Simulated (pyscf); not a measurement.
H₃Si–SiH₂–PH₂ (SMILES [SiH3][SiH2]P) -> H₃Si–PH₂ (SMILES [SiH3]P) + SiH₂ (SMILES [SiH2]) [singlet], a 1,1-elimination (singlet surface; P–Si, Si–Si broken, P–Si formed). Single points on ωB97X-D3(BJ)/def2-SVP structures (PySCF, gas phase). MP2 and CC: frozen core, UHF for open shells. ΔMP2 is the change of the MP2 total energy from the triple- to the quadruple-zeta basis. Energies in kJ/mol from the reactant's lowest minimum found.

Small-basis levels: PySCF, no dispersion term, spherical d functions. 

### Question
Quick B3LYP/6-31G* single points give ΔE‡ = 252.4 kJ/mol and ΔE = +226.4 kJ/mol. What does CCSD(T)/def2-TZVPP + ΔMP2(QZVPP) give, and how far is the quick result from it?

### Answer
CCSD(T)/def2-TZVPP + ΔMP2(QZVPP) gives ΔE‡ = 242.8 kJ/mol and ΔE = +238.8 kJ/mol. B3LYP/6-31G* lies 9.6 kJ/mol over it in the barrier and 12.3 kJ/mol under it in the reaction energy, so on this step it holds to within 12.6 kJ/mol. CCSD(T)/def2-TZVPP + ΔMP2(QZVPP) has limits of its own. On the product side the descent ends in a bound adduct, 46.4 kJ/mol under the separated species and 27.8 kJ/mol under the saddle at ωB97X-D3(BJ)/def2-TZVP. H₃Si–SiH₂–PH₂ lies 23.9 kJ/mol over its isomer H₃Si–PH–SiH₃ (electronic energy, ωB97M-D3(BJ)). This is the saddle that the search found; another between the same sides may lie lower. The CCSD(T) − MP2 part came from the unnamed code, without density fitting, on the same reference.
